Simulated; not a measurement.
A run for the program: R-B3LYP/def2-TZVPPD on C3H4 (SMILES C=C=C) with ghost functions, monomers drawn apart or pushed together. Files ending in .json are basis or fitting sets from the Basis Set Exchange.

Input:
```yaml
crystal:
  periodic: [false, false, false]
  atoms:
    - {symbol: C, position_ang: [1.40812778, -0.05141701, 3.35947556]}
    - {symbol: C, position_ang: [0.11808533, 0.02581629, 3.21619068]}
    - {symbol: C, position_ang: [-1.17081450, 0.10297435, 3.06686950]}
    - {symbol: H, position_ang: [1.90660193, -1.00809167, 3.46572468]}
    - {symbol: H, position_ang: [2.02666853, 0.83855234, 3.37814279]}
    - {symbol: H, position_ang: [-1.62219341, 0.08600307, 2.08175280]}
    - {symbol: H, position_ang: [-1.83279429, 0.18674658, 3.92097752]}
basis:
  gaussian:
    orbitals: def2-TZVPPD.json
    ghost_atoms:
      - {symbol: C, position_ang: [-0.20440649, -0.04430182, -0.29071696]}
      - {symbol: H, position_ang: [0.37230030, -0.09913342, -1.21308321]}
      - {symbol: H, position_ang: [-0.75803661, 0.89371268, -0.26659162]}
      - {symbol: H, position_ang: [-0.90208411, -0.88016963, -0.25156153]}
      - {symbol: H, position_ang: [0.46781400, -0.09127708, 0.56443765]}
hamiltonian:
  xc: {name: B3LYP}
scf: {lower_state_search: off}
```

The log:

```
WARN dft: RAYON_NUM_THREADS=1 ignored (pool sized by the plan → 1); use --threads N
Functional definition: B3LYP
these checks for a lower state are left out or cut short: stability, starts, cluster_reference, orbital_swaps, neighbouring_geometries, increment
integrals: 0.16 GiB planned
1122 factors; their error is unknown
mean field: 1.62 GiB planned
mean field evaluation 1: about -3168.9027 eV, gradient 5.4e1 eV
mean field evaluation 2: about -3167.5147 eV, gradient 5.6e1 eV
mean field evaluation 4: about -3175.7905 eV, gradient 5.2e0 eV
mean field evaluation 8: about -3175.8531 eV, gradient 2.5e-2 eV
mean field evaluation 16: about -3175.8445 eV, gradient 6.4e-6 eV
mean field -3175.84447305 eV, -116.7101317199 hartree, gradient 6.5e-6 eV, S^2 0.000000; 0 other end points of the search recorded, 0 dependent functions left out
reference -3175.84471697 eV, -116.7101406836 hartree; 11, 11 occupied and 273, 273 virtual orbitals, 1122 factors
Total energy: -3175.84471697 eV, -116.7101406836 hartree
Checks for a lower state left out: stability, starts, cluster_reference, orbital_swaps, neighbouring_geometries, increment
```

The run converged.

Cost: around 4 core-seconds (rough).
